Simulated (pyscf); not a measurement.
Single points on ωB97X-D3(BJ)/def2-SVP structures (PySCF, gas phase).

PBE/def2-TZVP puts the barrier of HO–Si(OH)(OH)–O–C(F)(F)–F -> O=C(F)–F + HO–Si(OH)(OH)–F (elimination; singlet surface; C–F, O–Si broken, F–Si formed) at 1.21 eV and the reaction energy at -0.22 eV, from the reactant's lowest minimum found. What do PBE0-D3(BJ)/def2-TZVP, M06-2X/def2-TZVP, ωB97M-D3(BJ)/def2-TZVP give on the same structures?

PBE0-D3(BJ): ΔE‡ = 1.43 eV, ΔE = +0.06 eV; M06-2X: ΔE‡ = 1.57 eV, ΔE = +0.13 eV; ωB97M-D3(BJ): ΔE‡ = 1.41 eV, ΔE = -0.03 eV. PBE's barrier lies under all of them, by 0.20 to 0.37 eV. Its reaction energy lies under all of them, by 0.19 to 0.35 eV. Much of the shift in the barrier follows the reaction energy. On the product side the descent ends in a complex, 0.21 eV under the separated species and 1.63 eV under the saddle at ωB97X-D3(BJ)/def2-TZVP. One saddle was located; it need not be the lowest between these sides.
